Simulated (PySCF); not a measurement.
Method: PBE-D3(BJ)/def2-TZVP // B3LYP-D3(BJ)/def2-TZVP run with PySCF. Gas-phase values, no solvent. 

Reference species (SMILES): `O[CH]O` (neutral, multiplicity 2).

```json
{
 "dipole_moment": "1.50 D"
}
```

Changed species: `[CH2]O` (radical fragment; the reference has radical fragment).

Task: Predict the effect on the dipole moment.

Result: the dipole moment stays essentially unchanged.
